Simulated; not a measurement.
**A rate constant, worked out**

An elementary step of AlH₂Cl, singlet (AlH₂Cl ([AlH2][Cl]) → AlH + HCl; Al–Cl, Al–H broken or loosened, Cl–H formed or tightened). The start structure is the reactant molecule, and the electronic barrier above it is 3.250 eV by CCSD(T) at an estimated basis limit (MP2 extrapolated from triple and quadruple zeta, plus CCSD(T) − MP2 in triple zeta). Basis: def2-TZVPP and def2-QZVPP; cores frozen in the correlated methods. Extrapolation: Hartree–Fock as exp(−7.88 √X), correlation as X^−2.97. Harmonic wavenumbers at PBE0-D4/def2-TZVP, in cm⁻¹:

Start: 509, 527, 600, 777, 1961, 1977.

Saddle: 814i, 280, 462, 575, 1402, 1832.

**Question.** Work out the transition-state-theory rate constant at 700 K from these numbers alone (harmonic vibrations; rotation, path degeneracy and anharmonicity left out), and the Wigner tunnelling factor. Use 1 cm⁻¹ = 1.2398 × 10⁻⁴ eV and k_B = 8.617 × 10⁻⁵ eV/K.

**Answer.** Zero-point energies, half the sums: start 6351/2 cm⁻¹ = 0.3937 eV; saddle, real modes only, 4551/2 cm⁻¹ = 0.2821 eV.
Barrier with zero-point energy: 3.250 + 0.2821 − 0.3937 = 3.1384 eV.
k_BT = 0.06032 eV, so the barrier is 52.03 k_BT.
Vibrational partition functions from the zero-point level, ln q = −Σ ln(1 − exp(−hν/k_BT)): start 1.452, saddle 1.763.
k = (k_BT/h) exp(ln q‡ − ln q) exp(−E0/k_BT), with log₁₀(k_BT/h in s⁻¹) = 13.16: log₁₀ k = 13.16 + (0.311 − 52.03)/2.3026 = -9.30, so k ≈ 5 × 10^(-10) s⁻¹.
Wigner factor: 1 + (hν‡/k_BT)²/24 = 1 + (1.67)²/24 = 1.12. A change of 1 kcal/mol (0.043 eV) in the barrier would change k by a factor of 2.1 at this temperature.

No T1 diagnostic of these runs exceeds 0.015. The restricted Hartree–Fock reference is unstable towards an unrestricted one at one or more of these structures.

Labels in which every atom is bracketed show which atoms are joined, not bond orders.

For scale, one of the runs: CCSD(T)/def2-TZVPP, 112 basis functions (an equivalent command: `dft run in.yaml --threads 2`). Hardware: 2 CPU threads, shared host. Wall time about 1.8 s.
